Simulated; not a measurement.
Reaction (hydrogen abstraction from a C–H bond): `CCCF` + `[OH]`• → `[CH2]CCF`• + H₂O

Program: an electronic-structure code. Geometries: PBE0-D4/def2-TZVP. ΔE: electronic, gas phase. CCSD(T)/CBS is the MP2 limit (def2-TZVPP, def2-QZVPP) plus CCSD(T) − MP2 in def2-TZVPP, frozen cores. This one scheme is used for every species. DFT in def2-TZVPP. B3LYP here is the variant with VWN-RPA as its local correlation; programs differ in this. HSE06 is defined as in plane-wave codes. Open shells (•) are unrestricted, without spin–orbit coupling. Each species was taken in one conformer, which may not be the lowest.

`CCCF`:

Z-matrix (Å, degrees):
```
C
C 1 1.519
H 1 1.091 2 110.8
H 1 1.092 2 111.2 3 -120.1
H 1 1.094 2 111.1 3 119.8
C 2 1.507 1 113.2 3 -59.2
H 2 1.095 1 110.4 3 62.7
H 2 1.096 1 110.4 3 -179.7
F 6 1.387 2 110.4 1 62.4
H 6 1.096 2 111.3 1 -56.6
H 6 1.094 2 111.5 1 -178.4
```

`[OH]`•:

Cartesian coordinates in Å:
```
O -0.164 0.187 0.418
H 0.164 -0.187 -0.418
```

`[CH2]CCF`•:

Z-matrix (Å, degrees):
```
C
C 1 1.511
C 1 1.481 2 113.6
H 1 1.102 2 107.7 3 -122.9
H 1 1.096 2 108.1 3 123.4
F 2 1.385 1 110.1 3 61.5
H 2 1.094 1 111.2 3 -57.4
H 2 1.094 1 111.1 3 -179.4
H 3 1.082 1 120.8 2 155.9
H 3 1.082 1 120.2 2 -33.9
```

H₂O:

Z-matrix (Å, degrees):
```
O
H 1 0.960
H 1 0.960 2 105.1
```

```json
{"level": "LDA (SPW92)", "ΔE (kJ/mol)": "-100.5", "difference from CCSD(T)/CBS": "-31.4"}
{"level": "PBE-D4", "ΔE (kJ/mol)": "-75.2", "difference from CCSD(T)/CBS": "-6.1"}
{"level": "revPBE-D4", "ΔE (kJ/mol)": "-67.1", "difference from CCSD(T)/CBS": "2.0"}
{"level": "BLYP-D4", "ΔE (kJ/mol)": "-68.4", "difference from CCSD(T)/CBS": "0.7"}
{"level": "B97M-V", "ΔE (kJ/mol)": "-56.5", "difference from CCSD(T)/CBS": "12.6"}
{"level": "PBE0-D4", "ΔE (kJ/mol)": "-63.9", "difference from CCSD(T)/CBS": "5.2"}
{"level": "B3LYP-D4", "ΔE (kJ/mol)": "-62.1", "difference from CCSD(T)/CBS": "7.0"}
{"level": "r2SCANh-D4", "ΔE (kJ/mol)": "-67.3", "difference from CCSD(T)/CBS": "1.8"}
{"level": "r2SCAN0-D4", "ΔE (kJ/mol)": "-62.1", "difference from CCSD(T)/CBS": "7.0"}
{"level": "BHLYP-D4", "ΔE (kJ/mol)": "-47.1", "difference from CCSD(T)/CBS": "22.0"}
{"level": "CAM-B3LYP-D4", "ΔE (kJ/mol)": "-63.5", "difference from CCSD(T)/CBS": "5.6"}
{"level": "ωB97X-V", "ΔE (kJ/mol)": "-56.7", "difference from CCSD(T)/CBS": "12.4"}
{"level": "B2PLYP", "ΔE (kJ/mol)": "-64.1", "difference from CCSD(T)/CBS": "5.0"}
{"level": "PBE-QIDH", "ΔE (kJ/mol)": "-62.7", "difference from CCSD(T)/CBS": "6.4"}
{"level": "PBE", "ΔE (kJ/mol)": "-76.1", "difference from CCSD(T)/CBS": "-7.0"}
{"level": "revPBE", "ΔE (kJ/mol)": "-70.5", "difference from CCSD(T)/CBS": "-1.4"}
{"level": "BLYP", "ΔE (kJ/mol)": "-70.5", "difference from CCSD(T)/CBS": "-1.4"}
{"level": "r2SCAN", "ΔE (kJ/mol)": "-71.2", "difference from CCSD(T)/CBS": "-2.1"}
{"level": "PBE0", "ΔE (kJ/mol)": "-64.7", "difference from CCSD(T)/CBS": "4.4"}
{"level": "B3LYP", "ΔE (kJ/mol)": "-63.6", "difference from CCSD(T)/CBS": "5.5"}
{"level": "r2SCANh", "ΔE (kJ/mol)": "-67.6", "difference from CCSD(T)/CBS": "1.5"}
{"level": "r2SCAN0", "ΔE (kJ/mol)": "-62.4", "difference from CCSD(T)/CBS": "6.7"}
{"level": "HSE06", "ΔE (kJ/mol)": "-65.0", "difference from CCSD(T)/CBS": "4.1"}
{"level": "BHLYP", "ΔE (kJ/mol)": "-48.0", "difference from CCSD(T)/CBS": "21.1"}
{"level": "LC-ωPBE", "ΔE (kJ/mol)": "-67.9", "difference from CCSD(T)/CBS": "1.2"}
{"level": "RPA@PBE/def2-TZVPP", "ΔE (kJ/mol)": "-40.4", "difference from CCSD(T)/CBS": "28.7"}
{"level": "HF/def2-SVP", "ΔE (kJ/mol)": "-8.6", "difference from CCSD(T)/CBS": "60.5"}
{"level": "MP2/def2-SVP", "ΔE (kJ/mol)": "-54.5", "difference from CCSD(T)/CBS": "14.6"}
{"level": "CCSD(T)/def2-SVP", "ΔE (kJ/mol)": "-40.6", "difference from CCSD(T)/CBS": "28.5"}
{"level": "HF/def2-TZVPP", "ΔE (kJ/mol)": "-16.6", "difference from CCSD(T)/CBS": "52.5"}
{"level": "MP2/def2-TZVPP", "ΔE (kJ/mol)": "-76.1", "difference from CCSD(T)/CBS": "-7.0"}
{"level": "SCS-MP2/def2-TZVPP", "ΔE (kJ/mol)": "-63.3", "difference from CCSD(T)/CBS": "5.8"}
{"level": "CCSD/def2-TZVPP", "ΔE (kJ/mol)": "-57.3", "difference from CCSD(T)/CBS": "11.8"}
{"level": "CCSD(T)/def2-TZVPP", "ΔE (kJ/mol)": "-60.2", "difference from CCSD(T)/CBS": "8.9"}
{"level": "HF/def2-QZVPP", "ΔE (kJ/mol)": "-17.7", "difference from CCSD(T)/CBS": "51.4"}
{"level": "MP2/def2-QZVPP", "ΔE (kJ/mol)": "-81.6", "difference from CCSD(T)/CBS": "-12.5"}
{"level": "SCS-MP2/def2-QZVPP", "ΔE (kJ/mol)": "-68.7", "difference from CCSD(T)/CBS": "0.4"}
{"level": "HF/CBS(def2)", "ΔE (kJ/mol)": "-17.8", "difference from CCSD(T)/CBS": "51.3"}
{"level": "MP2/CBS(def2)", "ΔE (kJ/mol)": "-85.0", "difference from CCSD(T)/CBS": "-15.9"}
{"level": "CCSD/CBS(def2)", "ΔE (kJ/mol)": "-66.1", "difference from CCSD(T)/CBS": "3.0"}
{"level": "CCSD(T)/CBS", "ΔE (kJ/mol)": "-69.1", "difference from CCSD(T)/CBS": "0"}
```

Problem. What do rigid-rotor, harmonic-oscillator terms from PBE0-D4/def2-TZVP frequencies (298.15 K, 1 bar) make of the CCSD(T)/CBS value? (Best estimate.)

Solution. The calculation gave: ΔZPE = -5.4 kJ/mol, ΔH = -72.5 kJ/mol, ΔS = 15 J/(mol·K), ΔG = -77.0 kJ/mol. Open shells count their whole term as degenerate.

Largest T1 diagnostic among the species: 0.011.

In def2-TZVPP, CCSD(T) changes the Hartree–Fock value by −43.6 kJ/mol (the triples alone add −3.0 kJ/mol) and MP2 changes it by −59.5 kJ/mol. From BLYP to BHLYP (50 % exact exchange), in def2-TZVPP and without D4, ΔE moves by +22.5 kJ/mol. Leaving LDA and LC-ωPBE aside and taking each functional with its dispersion term where it has one, the values spread over 28.1 kJ/mol, from PBE-D4 to BHLYP-D4. LDA lies −24.4 kJ/mol from PBE without D4.

CCSD(T)/CBS has its own doubt, a few kJ/mol and more with outer-core shells, so smaller differences from it don't rank the levels.

Wall-clock times of runs on species here (2 to 11 atoms): BLYP-D4/def2-TZVPP single point (4 runs), 0.2 to 2.2 s each; PBE0-D4/def2-TZVPP single point (4 runs), 0.2 to 2.8 s each; B3LYP-D4/def2-TZVPP single point (4 runs), 0.25 to 3.3 s each; LC-wPBE/def2-TZVPP single point (3 runs), 0.4 to 2.5 s each; PBE0-D4/def2-TZVP relaxation (4 runs), 0.8 to 17 s each; PBE0-D4/def2-TZVP vibrational analysis (4 runs), 0.8 to 91 s each. They ran on 2 to 4 threads of various AMD EPYC, Arm Neoverse and Intel Xeon processors (where recorded). Some hosts were shared, so the times are rough. The program was a development build.
